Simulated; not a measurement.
# YPdPb: from a trial structure to a relaxed crystal

Theory: DFT PBE, scalar-relativistic, plane waves, PAW. Cutoff 420 eV, Γ-centred k mesh, Gaussian smearing, no spin polarisation in the final step.

This is the end of a relaxation of cell and atoms.

```
Y Pd Pb
1.0
     4.35154    0.00000    0.00000
     0.00000    4.35154    0.00000
     0.00000    0.00000    7.87422
Y Pd Pb
2 2 2
Cartesian
  0.0000 2.1758 2.8182
  2.1758 0.0000 5.0561
  0.0000 2.1758 5.6462
  2.1758 0.0000 2.2280
  0.0000 0.0000 0.0000
  2.1758 2.1758 0.0000
```

The zero of energy is the elements' standard structures at the same level; no fitted shifts are applied.

Task: What space group does it have?

Result: P4/nmm (No. 129). Conventional cell: a = 4.352 Å, c = 7.874 Å. Y has 1 Pd at 2.83 Å and 4 Pd at 3.13 Å; Pd has 1 Y at 2.83 Å, 4 Pb at 3.11 Å and 4 Y at 3.13 Å; around Pb lie 4 Pb at 3.08 Å, 4 Pd at 3.11 Å and 4 Y at 3.56 Å.

Task: How far does it lie from the elements in energy?

Result: -0.51 eV/atom.

Task: Is it a metal?

Result: Yes, bands cross the Fermi level on the 10×10×6 mesh.

The final run used a 10×10×6 mesh on its 6-atom cell and 0.10 eV smearing. For metals, differences of a few meV/atom aren't resolved. Spin–orbit coupling is left out. The cell came from a trial start, so YPdPb may not exist in this structure.

Cost: 4 runs of about 8 core-minutes in all, on Arm Neoverse V1 (shared hosts).